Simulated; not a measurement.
Input file:

```yaml
crystal:
  periodic: [false, false, false]
  atoms:
    - {symbol: Zr, position_ang: [0.000000, 0.000000, 0.000000]}
    - {symbol: Zr, position_ang: [0.000000, 0.000000, 2.228000]}
basis:
  gaussian: {orbitals: def2-SVP}
correlation: {method: fic_mrcisd_q, electrons: outside_noble_gas, active_space: {window: {electrons: 8, orbitals: 8}}}
```

```sh
$ dft run in.yaml --threads 1 --pin off --events-out ev --progress --plain --max-ram 2393MiB
```

Roughly how long does this take on 1 thread of Intel Xeon Platinum 8259CL, shared host, and how much host memory?

28 s wall and 0.26 GiB.

```
660 factors; integrals over basis functions are off by at most 9.0e-4 eV
mean field evaluation 1: about -2520.8763 eV, gradient 3.5e1 eV
mean field evaluation 2: about -2520.8784 eV, gradient 3.5e1 eV
mean field evaluation 4: about -2524.3752 eV, gradient 1.5e0 eV
mean field evaluation 8: about -2524.4008 eV, gradient 7.9e-4 eV
mean field evaluation 16: about -2523.8727 eV, gradient 8.4e-1 eV
mean field evaluation 32: about -2521.5491 eV, gradient 1.9e-6 eV
mean field evaluation 64: about -2523.6759 eV, gradient 1.3e1 eV
mean field evaluation 96: about -2524.2815 eV, gradient 1.1e0 eV
mean field evaluation 128: about -2523.8876 eV, gradient 3.8e0 eV
mean field evaluation 160: about -2521.5105 eV, gradient 1.1e0 eV
mean field -2524.40082920 eV, -92.7700193727 hartree, gradient 2.7e-6 eV, S^2 0.000000; 17 other end points of the search recorded, 0 dependent functions left out; unrestricted orbitals would lower it
reference -2524.40082920 eV, -92.7700193727 hartree; 12, 12 occupied and 50, 50 virtual orbitals, 660 factors
state -2528.22181530 eV, -92.9104380219 hartree
contracted CI cycle   1: correlation 0.00000000 eV, 0.0000000000 hartree, residual 1.06e1 eV
contracted CI cycle   2: correlation -2.59573634 eV, -0.0953915509 hartree, residual 2.29e0 eV
contracted CI cycle   3: correlation -2.75264894 eV, -0.1011579827 hartree, residual 1.03e0 eV
contracted CI cycle   4: correlation -2.78652002 eV, -0.1024027219 hartree, residual 5.34e-1 eV
contracted CI cycle   5: correlation -2.79587052 eV, -0.1027463466 hartree, residual 2.85e-1 eV
contracted CI cycle   6: correlation -2.79856828 eV, -0.1028454874 hartree, residual 1.49e-1 eV
contracted CI cycle   7: correlation -2.79928938 eV, -0.1028719873 hartree, residual 7.35e-2 eV
contracted CI cycle   8: correlation -2.79948698 eV, -0.1028792491 hartree, residual 4.19e-2 eV
contracted CI cycle   9: correlation -2.79954943 eV, -0.1028815440 hartree, residual 2.31e-2 eV
contracted CI cycle  10: correlation -2.79956813 eV, -0.1028822313 hartree, residual 1.29e-2 eV
contracted CI cycle  11: correlation -2.79957390 eV, -0.1028824433 hartree, residual 6.92e-3 eV
contracted CI cycle  12: correlation -2.79957572 eV, -0.1028825100 hartree, residual 4.07e-3 eV
contracted CI cycle  13: correlation -2.79957637 eV, -0.1028825339 hartree, residual 2.29e-3 eV
contracted CI cycle  14: correlation -2.79957655 eV, -0.1028825405 hartree, residual 1.11e-3 eV
state -2528.22181530 eV, -92.9104380219 hartree; corrected -2531.33778590 eV, -93.0249478294 hartree
Total energy: -2531.33778590 eV, -93.0249478294 hartree
```
